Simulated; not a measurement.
Correlation energies of C₄H₅F (`CC1(F)C=C1`) by basis set

| atom | x (Å) | y (Å) | z (Å) |
| --- | --- | --- | --- |
| C1 | -0.023 | 1.041 | 0.780 |
| C2 | -0.357 | -0.206 | 0.020 |
| F3 | -1.657 | -0.594 | 0.358 |
| C4 | 0.563 | -1.280 | -0.350 |
| C5 | 0.094 | -0.559 | -1.326 |
| H6 | -0.087 | 0.860 | 1.855 |
| H7 | -0.725 | 1.839 | 0.530 |
| H8 | 0.987 | 1.373 | 0.540 |
| H9 | 1.170 | -2.109 | -0.023 |
| H10 | 0.033 | -0.364 | -2.384 |

The species carries charge 0 and has multiplicity 1. Geometry: relaxed with PBE0-D4/def2-TZVP. Frozen core, restricted reference, the Gaussian-basis code of the program. CBS rows extrapolate triple and quadruple zeta; past MP2 they add the triple-zeta difference.

```
     basis     HF (Eh)  MP2 corr.  CCSD corr.       (T)  CCSD(T) total
  def2-SVP  -253.53369   -0.71850    -0.75636  -0.02421     -254.31426
def2-TZVPP           ?          ?    -0.92265         ?              ?
def2-QZVPP  -253.84161   -0.96172           –         –              –
 CBS(def2)  -253.84315          ?    -1.03748     as TZ              ?
```

(1) Fill in the withheld values. (An estimate is asked.)

## Answers

(1) The calculation gave: def2-TZVPP HF (Eh): -253.83040; def2-TZVPP MP2 corr.: -0.89576; def2-TZVPP (T): -0.03875; def2-TZVPP CCSD(T) total: -254.79180; CBS(def2) MP2 corr.: -1.01059; CBS(def2) CCSD(T) total: -254.91938.

Wall-clock times of runs on this molecule (10 atoms): PBE0-D4/def2-SVP single point, 1.5 s; PBE0-D4/def2-TZVPP single point, 4 s; PBE0-D4/def2-QZVPP single point, 13 s; PBE0-D4/def2-TZVP relaxation, 30 s; CCSD(T)/def2-TZVPP single point, 3.2 min; PBE0-D4/def2-TZVP vibrational analysis, 3.4 min. They ran on 2 threads of Arm Neoverse V1. The hosts were shared, so the times are rough. The program was a development build.
